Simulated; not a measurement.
Born–Oppenheimer molecular dynamics of H9NSi2 (12 atoms, charge 0, multiplicity 1). It starts at the highest image of a converged band. Of that band: Neighbouring images differ by up to 1.5 eV, so the band resolves the path poorly. A vibrational analysis at the climbing image gives one clearly imaginary mode, 1235i cm⁻¹: a first-order saddle point.

The calculation used an electronic-structure code, RKS r2SCAN-D4/def2-SVP.

```json
{
  "ensemble": "NVE (velocity Verlet)",
  "time step": "0.5 fs",
  "steps asked": "200",
  "starting velocities drawn for": "100 K",
  "seed": "2067"
}
```

Frames 1 fs apart, positions in Å, forces in eV/Å.

Velocities at 35 fs (Å/ps):

```
Si -2.71 1.20 -1.20
H 52.51 -67.06 54.27
H -0.61 20.48 -0.87
H 27.67 -9.43 -2.58
H -17.75 2.95 -2.96
N -6.25 9.56 -5.34
H 4.91 -5.51 4.91
Si 0.51 0.12 1.38
H -7.73 -22.64 -18.25
H 15.20 -4.71 -11.11
H -8.00 -4.24 -8.35
H 81.85 -79.38 54.23
```

```xyz
12
Properties=species:S:1:pos:R:3:forces:R:3 time_fs=35 energy_less_start_eV=-1.533 T=1286
Si -0.503 0.139 -0.077 2.42 -1.98 0.38
H 1.495 -2.711 2.424 -1.23 0.45 0.23
H 0.647 0.473 0.818 0.19 0.31 -0.22
H -0.342 0.875 -1.318 -0.37 0.57 -0.68
H -0.387 -1.362 -0.315 0.17 0.49 -0.50
N -1.815 0.132 0.959 -2.03 -0.25 0.27
H -2.502 -0.578 0.695 0.01 0.13 0.12
Si -2.397 1.226 2.141 -0.30 0.59 0.65
H -3.454 0.539 2.928 -0.08 -0.08 0.06
H -1.309 1.667 3.064 0.07 -0.03 -0.08
H -3.002 2.442 1.537 -0.08 0.23 -0.01
H 0.755 -2.439 2.562 1.22 -0.44 -0.23
12
Properties=species:S:1:pos:R:3:forces:R:3 time_fs=36 energy_less_start_eV=-1.563 T=1308
Si -0.505 0.140 -0.078 2.47 -1.81 0.39
H 1.542 -2.776 2.479 -0.03 0.01 0.01
H 0.647 0.495 0.816 0.10 0.22 -0.25
H -0.316 0.868 -1.324 -0.41 0.55 -0.64
H -0.404 -1.357 -0.320 0.21 0.42 -0.47
N -1.822 0.141 0.953 -1.88 -0.33 0.13
H -2.497 -0.583 0.700 -0.01 0.14 0.12
Si -2.396 1.227 2.143 -0.45 0.61 0.63
H -3.462 0.516 2.910 0.03 0.03 0.07
H -1.294 1.663 3.053 0.00 -0.02 -0.06
H -3.011 2.439 1.529 -0.04 0.19 0.08
H 0.841 -2.520 2.615 0.03 0.00 -0.01
12
Properties=species:S:1:pos:R:3:forces:R:3 time_fs=37 energy_less_start_eV=-1.539 T=1290
Si -0.506 0.140 -0.079 2.46 -1.49 0.28
H 1.590 -2.842 2.534 1.52 -0.55 -0.30
H 0.649 0.519 0.812 0.02 0.13 -0.27
H -0.294 0.867 -1.336 -0.47 0.45 -0.46
H -0.418 -1.348 -0.330 0.25 0.29 -0.44
N -1.830 0.150 0.948 -1.62 -0.36 -0.02
H -2.493 -0.587 0.707 -0.08 0.09 0.10
Si -2.396 1.227 2.144 -0.62 0.64 0.60
H -3.469 0.493 2.893 0.14 0.13 0.07
H -1.278 1.657 3.041 -0.07 -0.02 -0.04
H -3.020 2.438 1.521 0.01 0.13 0.18
H 0.928 -2.601 2.668 -1.52 0.56 0.30
12
Properties=species:S:1:pos:R:3:forces:R:3 time_fs=38 energy_less_start_eV=-1.525 T=1281
Si -0.507 0.140 -0.080 2.40 -1.07 0.10
H 1.652 -2.912 2.587 2.01 -0.73 -0.42
H 0.650 0.544 0.805 -0.05 0.04 -0.27
H -0.277 0.869 -1.352 -0.54 0.30 -0.20
H -0.431 -1.336 -0.344 0.28 0.13 -0.40
N -1.840 0.159 0.943 -1.30 -0.38 -0.19
H -2.489 -0.589 0.714 -0.17 0.02 0.06
Si -2.396 1.228 2.146 -0.77 0.67 0.55
H -3.476 0.472 2.876 0.23 0.23 0.09
H -1.264 1.652 3.029 -0.12 -0.01 -0.01
H -3.028 2.438 1.515 0.06 0.07 0.27
H 1.000 -2.677 2.724 -2.01 0.73 0.42
12
Properties=species:S:1:pos:R:3:forces:R:3 time_fs=39 energy_less_start_eV=-1.570 T=1314
Si -0.507 0.139 -0.081 2.27 -0.62 -0.11
H 1.732 -2.989 2.635 0.83 -0.30 -0.18
H 0.651 0.569 0.795 -0.10 -0.05 -0.26
H -0.264 0.875 -1.370 -0.60 0.14 0.08
H -0.441 -1.323 -0.361 0.31 -0.06 -0.36
N -1.850 0.168 0.938 -0.96 -0.41 -0.37
H -2.486 -0.592 0.722 -0.24 -0.05 0.03
Si -2.396 1.229 2.148 -0.89 0.70 0.49
H -3.480 0.453 2.860 0.29 0.31 0.12
H -1.250 1.647 3.016 -0.16 0.01 0.03
H -3.037 2.438 1.512 0.10 0.03 0.35
H 1.054 -2.746 2.784 -0.83 0.30 0.18
12
Properties=species:S:1:pos:R:3:forces:R:3 time_fs=40 energy_less_start_eV=-1.570 T=1314
Si -0.506 0.139 -0.082 2.07 -0.20 -0.30
H 1.819 -3.069 2.682 -0.67 0.24 0.15
H 0.651 0.595 0.783 -0.12 -0.12 -0.23
H -0.258 0.882 -1.388 -0.65 0.00 0.33
H -0.448 -1.310 -0.383 0.33 -0.22 -0.32
N -1.861 0.177 0.932 -0.65 -0.48 -0.56
H -2.486 -0.595 0.731 -0.26 -0.07 0.01
Si -2.396 1.230 2.150 -0.97 0.71 0.42
H -3.482 0.436 2.846 0.31 0.36 0.17
H -1.238 1.642 3.004 -0.19 0.02 0.07
H -3.044 2.439 1.512 0.13 0.00 0.41
H 1.101 -2.812 2.846 0.67 -0.24 -0.15
12
Properties=species:S:1:pos:R:3:forces:R:3 time_fs=41 energy_less_start_eV=-1.530 T=1284
Si -0.504 0.138 -0.083 1.80 0.13 -0.45
H 1.901 -3.147 2.731 -1.50 0.53 0.35
H 0.650 0.619 0.769 -0.11 -0.18 -0.17
H -0.258 0.889 -1.402 -0.68 -0.10 0.51
H -0.451 -1.300 -0.407 0.34 -0.34 -0.26
N -1.872 0.185 0.926 -0.37 -0.60 -0.75
H -2.489 -0.599 0.739 -0.23 -0.04 0.00
Si -2.397 1.231 2.153 -0.99 0.71 0.33
H -3.480 0.424 2.833 0.30 0.38 0.24
H -1.228 1.637 2.992 -0.20 0.04 0.12
H -3.050 2.440 1.516 0.14 0.00 0.45
H 1.154 -2.881 2.906 1.50 -0.53 -0.35
12
Properties=species:S:1:pos:R:3:forces:R:3 time_fs=42 energy_less_start_eV=-1.532 T=1285
Si -0.502 0.137 -0.084 1.48 0.34 -0.57
H 1.968 -3.219 2.782 -1.55 0.55 0.37
H 0.648 0.641 0.754 -0.07 -0.22 -0.09
H -0.264 0.895 -1.411 -0.68 -0.16 0.61
H -0.452 -1.292 -0.434 0.34 -0.39 -0.19
N -1.884 0.192 0.920 -0.15 -0.76 -0.92
H -2.493 -0.603 0.748 -0.16 0.05 -0.01
Si -2.398 1.233 2.155 -0.96 0.69 0.23
H -3.476 0.414 2.822 0.25 0.37 0.31
H -1.219 1.632 2.982 -0.19 0.05 0.16
H -3.054 2.441 1.524 0.14 0.03 0.46
H 1.220 -2.954 2.963 1.55 -0.55 -0.37
12
Properties=species:S:1:pos:R:3:forces:R:3 time_fs=43 energy_less_start_eV=-1.583 T=1324
Si -0.499 0.136 -0.085 1.11 0.41 -0.64
H 2.022 -3.287 2.837 -0.81 0.29 0.20
H 0.645 0.661 0.737 -0.01 -0.25 -0.01
H -0.277 0.899 -1.415 -0.66 -0.18 0.64
H -0.449 -1.289 -0.463 0.34 -0.35 -0.10
N -1.895 0.200 0.913 0.04 -0.90 -1.05
H -2.499 -0.606 0.756 -0.08 0.14 -0.01
Si -2.400 1.234 2.158 -0.87 0.65 0.13
H -3.469 0.409 2.814 0.18 0.33 0.40
H -1.213 1.628 2.973 -0.18 0.06 0.20
H -3.058 2.443 1.537 0.11 0.08 0.44
H 1.301 -3.033 3.016 0.81 -0.28 -0.20
12
Properties=species:S:1:pos:R:3:forces:R:3 time_fs=44 energy_less_start_eV=-1.610 T=1344
Si -0.496 0.135 -0.087 0.73 0.36 -0.68
H 2.068 -3.352 2.894 0.64 -0.22 -0.16
H 0.642 0.679 0.720 0.07 -0.26 0.09
H -0.296 0.902 -1.412 -0.61 -0.15 0.58
H -0.443 -1.288 -0.492 0.33 -0.24 0.02
N -1.907 0.206 0.905 0.23 -0.98 -1.12
H -2.506 -0.609 0.765 -0.01 0.21 -0.03
Si -2.402 1.237 2.161 -0.73 0.58 0.03
H -3.461 0.406 2.810 0.08 0.27 0.48
H -1.208 1.624 2.966 -0.16 0.07 0.23
H -3.060 2.445 1.554 0.08 0.15 0.41
H 1.389 -3.114 3.067 -0.64 0.23 0.16
12
Properties=species:S:1:pos:R:3:forces:R:3 time_fs=45 energy_less_start_eV=-1.591 T=1331
Si -0.492 0.135 -0.088 0.34 0.22 -0.66
H 2.120 -3.419 2.949 1.93 -0.68 -0.51
H 0.640 0.694 0.705 0.14 -0.27 0.17
H -0.321 0.903 -1.404 -0.55 -0.09 0.46
H -0.434 -1.290 -0.521 0.32 -0.10 0.14
N -1.919 0.212 0.896 0.42 -0.98 -1.13
H -2.513 -0.609 0.773 0.01 0.21 -0.06
Si -2.404 1.239 2.163 -0.56 0.50 -0.07
H -3.452 0.407 2.811 -0.02 0.20 0.55
H -1.204 1.621 2.961 -0.14 0.07 0.25
H -3.061 2.448 1.575 0.03 0.23 0.35
H 1.471 -3.193 3.121 -1.93 0.68 0.51
12
Properties=species:S:1:pos:R:3:forces:R:3 time_fs=46 energy_less_start_eV=-1.629 T=1360
Si -0.489 0.134 -0.090 -0.01 0.03 -0.59
H 2.189 -3.493 3.000 1.65 -0.57 -0.45
H 0.639 0.707 0.690 0.20 -0.27 0.24
H -0.351 0.904 -1.392 -0.47 0.02 0.27
H -0.421 -1.294 -0.549 0.30 0.06 0.26
N -1.930 0.217 0.887 0.61 -0.88 -1.06
H -2.520 -0.607 0.780 -0.01 0.14 -0.10
Si -2.406 1.241 2.166 -0.39 0.40 -0.16
H -3.443 0.409 2.817 -0.10 0.13 0.59
H -1.202 1.619 2.959 -0.12 0.07 0.26
H -3.062 2.454 1.599 -0.01 0.30 0.29
H 1.536 -3.265 3.178 -1.65 0.58 0.45
```

Of the whole run (100 fs, mean temperature of the second half 1337 K): The conserved energy stayed within 0.16 meV per atom of its start (net change -0.13 meV per atom), so the integration is sound. The kinetic energy rose, since the run started high on the potential surface and went downhill. It ends in pieces (H2 + H7NSi2), so much of that is their flight and rotation, not heat. A run of 0.1 ps of so small a system gives no equilibrium averages. The orbitals stay closed-shell, which can raise the energy where a bond breaks towards radicals; this wasn't checked here.

The run took 4.4 min on 4 threads of Arm Neoverse V2, with other jobs on the host, peak memory 0.15 GiB.
